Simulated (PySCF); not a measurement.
# Splitting trees

Geometry:
| atom | x (Å) | y (Å) | z (Å) |
| --- | --- | --- | --- |
| C1 | 2.256 | -0.760 | -0.744 |
| C2 | 1.030 | -0.559 | -0.239 |
| C3 | 0.261 | 0.657 | -0.438 |
| C4 | -0.970 | 0.920 | 0.039 |
| C5 | -1.828 | 0.033 | 0.877 |
| H6 | 2.753 | 0.005 | -1.350 |
| H7 | 2.802 | -1.691 | -0.570 |
| H8 | 0.575 | -1.354 | 0.362 |
| H9 | 0.748 | 1.431 | -1.043 |
| H10 | -1.404 | 1.896 | -0.210 |
| H11 | -2.071 | 0.519 | 1.837 |
| H12 | -1.361 | -0.936 | 1.099 |
| H13 | -2.792 | -0.163 | 0.378 |

PySCF 2.14.0 with density-fitted response routines calculation with spin–spin couplings from B3LYP/pcJ-1 (without the spin–dipole term), geometry from PBE0-D3(BJ)/def2-SVP and GIAO PBE0/pcSseg-1 shieldings; one averaged value for each set of equivalent atoms, no solvent model, no relativistic terms, single conformer.

Chemical shifts δ = σref − σ; $^{1}$H against TMS, all at this level.

Spectrometer: 500 MHz for $^{1}$H. First-order analysis; couplings under 1 Hz (under 4 Hz in carbon signals) are ignored, and nearly equal couplings are merged; the smaller ones broaden or split the lines further.

Q: What pattern does H9 show ($^{1}$H)?

A: A triplet of quartets of doublets at δ 6.09: 12.5 Hz to H10 and H8 (2 × $^{1}$H, 3 bonds away), 2.5 Hz to H11/H12/H13 (3 × $^{1}$H, 4 bonds away), 1.1 Hz to H7 (1 × $^{1}$H, 4 bonds away). Lines in Hz from the centre (relative intensity): +16.8 (1), +15.7 (1), +14.3 (3), +13.2 (3), +11.8 (3), +10.7 (3), +9.3 (1), +8.2 (1), +4.3 (2), +3.2 (2), +1.8 (6), +0.7 (6), -0.7 (6), -1.8 (6), -3.2 (2), -4.3 (2), -8.2 (1), -9.3 (1), -10.7 (3), -11.8 (3), -13.2 (3), -14.3 (3), -15.7 (1), -16.8 (1). The outer lines are 33.6 Hz apart, the sum of the couplings kept, or 0.067 ppm at this field.

Q: What pattern does H11/H12/H13 show ($^{1}$H)?

A: A doublet of doublets of triplets at δ 1.87: 8.7 Hz to H10 (1 × $^{1}$H, 3 bonds away), 2.5 Hz to H9 (1 × $^{1}$H, 4 bonds away), 1.2 Hz to H7 and H6 (2 × $^{1}$H, 6 bonds away). Lines in Hz from the centre (relative intensity): +6.8 (1), +5.6 (2), +4.4 (1), +4.3 (1), +3.1 (2), +1.9 (1), -1.9 (1), -3.1 (2), -4.3 (1), -4.4 (1), -5.6 (2), -6.8 (1). The outer lines are 13.6 Hz apart, the sum of the couplings kept, or 0.027 ppm at this field.

Q: What pattern does H7 show ($^{1}$H)?

A: A doublet of sextets of doublets at δ 5.36: 11.5 Hz to H8 (1 × $^{1}$H, 3 bonds away), 1.5 Hz to H6 and H10 and H11/H12/H13 (5 × $^{1}$H, 2 or 5 or 6 bonds away), 1.1 Hz to H9 (1 × $^{1}$H, 4 bonds away). Lines in Hz from the centre (relative intensity): +10.1 (1), +8.9 (1), +8.6 (5), +7.5 (5), +7.0 (10), +6.0 (10), +5.5 (10), +4.5 (10), +4.0 (5), +3.0 (5), +2.5 (1), +1.4 (1), -1.4 (1), -2.5 (1), -3.0 (5), -4.0 (5), -4.5 (10), -5.5 (10), -6.0 (10), -7.0 (10), -7.5 (5), -8.6 (5), -8.9 (1), -10.1 (1). The outer lines are 20.1 Hz apart, the sum of the couplings kept, or 0.040 ppm at this field.

Q: What pattern does H6 show ($^{1}$H)?

A: A doublet of doublets of quintets at δ 5.39: 18.0 Hz to H8 (1 × $^{1}$H, 3 bonds away), 2.1 Hz to H7 (1 × $^{1}$H, 2 bonds away), 1.2 Hz to H10 and H11/H12/H13 (4 × $^{1}$H, 5 or 6 bonds away). Lines in Hz from the centre (relative intensity): +12.4 (1), +11.2 (4), +10.3 (1), +10.1 (6), +9.2 (4), +8.8 (4), +8.0 (6), +7.7 (1), +6.8 (4), +5.5 (1), -5.5 (1), -6.8 (4), -7.7 (1), -8.0 (6), -8.8 (4), -9.2 (4), -10.1 (6), -10.3 (1), -11.2 (4), -12.4 (1). The outer lines are 24.9 Hz apart, the sum of the couplings kept, or 0.050 ppm at this field.

Unscaled 3J(H,H) at this level run about 10 % above measured values.

Wall times with 13 atoms in the input: PBE0/pcSseg-1 NMR shielding, 6.5 s; B3LYP/pcJ-1 indirect spin-spin coupling, 16 s. They ran on one thread (processor not recorded). The times give a sense of scale, and aren't a controlled comparison.
